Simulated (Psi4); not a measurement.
**NH3 (ammonia) at OMP2/def2-TZVPPD (density fitting for correlation)**

What is the vertical singlet–triplet gap of NH3 (ammonia) at OMP2/def2-TZVPPD (density fitting for correlation)? The job is set up through a Python script.

The results are computed with Psi4 1.11.

2 further runs of the same task are left out: 2 set aside as unsound or not needed.

## (1) The molecule

The species is NH3 (4 atoms), meant as a singlet with charge 0. SMILES: `N`. Geometry: relaxed at PBE0-D4/def2-TZVP.

Bond lengths: N1–H2 1.013 Å, N1–H3 1.013 Å, N1–H4 1.013 Å. Angles: H2–N1–H3 107.1°, H2–N1–H4 107.1°, H3–N1–H4 107.1°.

## (2) The energy at OMP2/def2-TZVPPD (density fitting for correlation)

Contents of calc.py:

```python
import psi4

psi4.set_memory('2200 MB')
psi4.set_num_threads(1)
psi4.set_output_file('psi4.out', False)

m = psi4.geometry("""
0 1
N     -0.069910     0.249470     0.110930
H      0.490470    -0.301820     0.749180
H     -0.887480    -0.301940    -0.118910
H      0.466920     0.354280    -0.741200
symmetry c1
no_reorient
no_com
""")

psi4.set_options({
    'basis': 'def2-TZVPPD',
    'reference': 'rhf',
    'puream': True,
    'e_convergence': 1e-09,
    'd_convergence': 1e-08,
    'scf_type': 'pk',
    'num_frozen_docc': 1,
})

energy_value, wavefunction = psi4.energy('omp2', molecule=m, return_wfn=True)
print(f'omp2 energy: {energy_value:.10f} Eh')
```

Launch:

```sh
$ python calc.py
```

psi4.out:

```text
[...]
  Running in c1 symmetry.
[...]
  Nuclear repulsion =   11.949539011427511
[...]
  Multiplicity = 1
[...]
  Nalpha       = 5
  Nbeta        = 5
[...]
    Number of basis functions: 88
[...]
   @RHF iter   1:   -56.13329024727393   -4.58350e-01   5.01702e-03 ADIIS/DIIS
[...]
   @RHF iter  10:   -56.22194581390590   -5.40012e-12   3.60429e-09 DIIS
[...]
    Orbital Energies [Eh]
    ---------------------
    Doubly Occupied:
       1A    -15.540578     2A     -1.140911     3A     -0.628831
       4A     -0.628826     5A     -0.428239
[...]
  @RHF Final Energy:   -56.22194581390590
   => Energetics <=
    Nuclear Repulsion Energy =             11.9495390114275111
    One-Electron Energy =                 -99.6082000235860789
    Two-Electron Energy =                  31.4367151982526707
    Total Energy =                        -56.2219458139059043
[...]
 Multipole Moments:
 ------------------------------------------------------------------------------------
     Multipole            Electronic (a.u.)      Nuclear  (a.u.)        Total (a.u.)
 ------------------------------------------------------------------------------------
 L = 1.  Multiply by 2.5417464519 to convert [e a0] to [Debye]
 Dipole X            :          0.9486281           -0.7926645            0.1559636
 Dipole Y            :         -3.3851327            2.8285610           -0.5565718
 Dipole Z            :         -1.5052471            1.2577639           -0.2474832
 Magnitude           :                                                    0.6287644
[...]
	Warning: cc_lambda option is changed to TRUE
	For this residual convergence, default PCG convergence is:     1.00e-07
[...]
	DF-MP2 Total Energy (a.u.)         :   -56.45832586115844
[...]
	DF-MP2 Total Energy (a.u.)         :   -56.46009921000646
[...]
	DF-OMP2 Total Energy (a.u.)        :   -56.46009921000643
[...]
```

On the terminal:

```text
omp2 energy: -56.4600992100 Eh
```

It took 24 s on 1 thread of Intel Xeon at 2.50GHz (Skylake/Cascade Lake), shared host; peak memory 0.31 GiB.

## (3) The triplet at the same level

Contents of job.py:

```python
import psi4

psi4.set_memory(2200000000)
psi4.set_num_threads(1)
psi4.set_output_file('h3n.out', False)

mol = psi4.geometry("""
0 3
N     -0.069910     0.249470     0.110930
H      0.490470    -0.301820     0.749180
H     -0.887480    -0.301940    -0.118910
H      0.466920     0.354280    -0.741200
symmetry c1
no_reorient
no_com
""")

options = {'basis': 'def2-TZVPPD', 'reference': 'uhf', 'puream': True, 'e_convergence': 1e-09, 'd_convergence': 1e-08, 'scf_type': 'pk', 'num_frozen_docc': 1, 'maxiter': 100}
psi4.set_options(options)

energy_value, wavefunction = psi4.energy('omp2', molecule=mol, return_wfn=True)
print(f'total energy {energy_value:.8f} hartree = {energy_value * 27.211386:.5f} eV')
```

Launch:

```sh
$ python job.py
```

h3n.out:

```text
[...]
  Running in c1 symmetry.
[...]
  Nuclear repulsion =   11.949539011427511
[...]
  Multiplicity = 3
[...]
  Nalpha       = 6
  Nbeta        = 4
[...]
    Number of basis functions: 88
[...]
   @UHF iter   1:   -55.99292687227284   -3.17987e-01   2.36923e-03 DIIS/ADIIS
[...]
   @UHF iter  12:   -56.02220773718660   -4.63984e-12   4.72019e-09 DIIS
[...]
   @S^2 Observed:                2.006748667E+00
[...]
    Orbital Energies [Eh]
    ---------------------
    Alpha Occupied:
       1A    -15.761182     2A     -1.365498     3A     -0.802212
       4A     -0.802207     5A     -0.728019     6A     -0.146575
    Alpha Virtual:
       7A      0.097289     8A      0.097290     9A      0.128488
      10A      0.182088    11A      0.182089    12A      0.212750
      13A      0.218388    14A      0.218389    15A      0.280333
      16A      0.348403    17A      0.348404    18A      0.350954
      19A      0.416460    20A      0.416461    21A      0.450101
      22A      0.502846    23A      0.502847    24A      0.612632
      25A      0.667299    26A      0.703433    27A      0.703438
[...]
  @UHF Final Energy:   -56.02220773718660
   => Energetics <=
    Nuclear Repulsion Energy =             11.9495390114275111
    One-Electron Energy =                 -97.8586624807169869
    Two-Electron Energy =                  29.8869157321028780
    Total Energy =                        -56.0222077371866050
  UHF NO Occupations:
  HONO-2 :    4  A 1.9978871
  HONO-1 :    5  A 1.0000000
[...]
 Multipole Moments:
 ------------------------------------------------------------------------------------
     Multipole            Electronic (a.u.)      Nuclear  (a.u.)        Total (a.u.)
 ------------------------------------------------------------------------------------
 L = 1.  Multiply by 2.5417464519 to convert [e a0] to [Debye]
 Dipole X            :          0.7219032           -0.7926645           -0.0707614
 Dipole Y            :         -2.5760869            2.8285610            0.2524741
 Dipole Z            :         -1.1455040            1.2577639            0.1122600
 Magnitude           :                                                    0.2852238
[...]
	Warning: cc_lambda option is changed to TRUE
	For this residual convergence, default PCG convergence is:     1.00e-07
[...]
	DF-SCS-MP2 Total Energy (a.u.)     :   -56.21657306216880
	DF-SOS-MP2 Total Energy (a.u.)     :   -56.21658408089247
[...]
	DF-SCS-OMP2 Total Energy (a.u.)    :   -56.21824213698620
	DF-SOS-OMP2 Total Energy (a.u.)    :   -56.20280206453835
	DF-SCS(N)-OMP2 Total Energy (a.u.) :   -56.10165023787468
[...]
	DF-OMP2 Total Energy (a.u.)        :   -56.21867638034934
[...]
```

Standard output:

```text
total energy -56.21867638 hartree = -1529.78810 eV
```

Run time: 55 s. Hardware: 1 thread of Intel Xeon at 2.50GHz (Skylake/Cascade Lake), shared host; peak memory 0.31 GiB.

## (4) Outcome

At OMP2/def2-TZVPPD (density fitting for correlation), 1 core orbital frozen:

| quantity | value |
| --- | --- |
| singlet: total energy | -56.46010 Eh |
| singlet: HOMO energy (Hartree–Fock orbitals) | -11.65 eV |
| singlet: LUMO energy (Hartree–Fock orbitals) | 2.15 eV |
| singlet: HOMO–LUMO gap (Hartree–Fock orbitals) | 13.80 eV |
| singlet: correlation energy (1 core orbital frozen) | -238.2 mEh |
| triplet: total energy | -56.21868 Eh |
| triplet: HOMO energy (Hartree–Fock orbitals) (highest over α and β) | -3.99 eV |
| triplet: LUMO energy (Hartree–Fock orbitals) (lowest over α and β) | -1.23 eV |
| triplet: correlation energy (1 core orbital frozen) | -196.5 mEh |
| triplet: ⟨S²⟩ of the reference determinant | 2.007 |
| vertical energy of the triplet above the singlet | 6.569 eV |

**Reading.** At this shape the triplet lies 6.57 eV (634 kJ/mol) above the singlet.
